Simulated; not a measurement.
# Strength of the C–O bond: C2H2O → C2H + OH

Species: C2H2O (ethynol) `C#CO`, singlet; C2H `[C]#C`, doublet; OH, doublet. 

Shapes, held fixed at every level: PBE0-D4/def2-TZVP. Programs: an electronic-structure code. The zero-point and thermal change to 298 K, harmonic and unscaled (PBE0-D4/def2-TZVP), is -16.2 kJ/mol.

(1) Estimate ΔH(298 K) of this reaction.

Results:

(1) B2PLYP/def2-TZVPP gives ΔH(298 K) = +518.4 kJ/mol; the levels span +327.6 to +531.5. The median of the levels is +501.5. Hartree–Fock misses the correlation of the pair that is broken and comes out low. No measured value is set beside it here. Spin contamination: C2H (⟨S²⟩ up to 1.11). Open shells run unrestricted unless RO is named. Core time is wall time times threads, on shared x86 and Arm servers, and rough.

```tsv
level	kind	ΔH(298 K) (kJ/mol)	core time (sum over the molecules)
HF/def2-SVP	Hartree–Fock	+338.1	–
HF/def2-TZVPP	Hartree–Fock	+327.6	–
r2SCAN-D4/def2-TZVPP	meta-GGA	+507.7	9.4 s
B3LYP-D4/def2-TZVPP	global hybrid	+517.2	6 s
BHLYP-D4/def2-TZVPP	global hybrid	+491.7	5.7 s
r2SCAN0-D4/def2-TZVPP	global hybrid	+495.3	8.9 s
wB97X-V/def2-TZVPP	range-separated hybrid	+531.5	16 s
B2PLYP/def2-TZVPP	double hybrid	+518.4	6.1 s
```

Run times: 27 timed runs behind this (inputs of 2 to 5 atoms) took 0.3 to 10 s of wall time each (median 1 s), on 2 to 4 threads of AMD EPYC 7R13 or Arm Neoverse V2 (where recorded). Some hosts were shared with other jobs. The program was a development build.
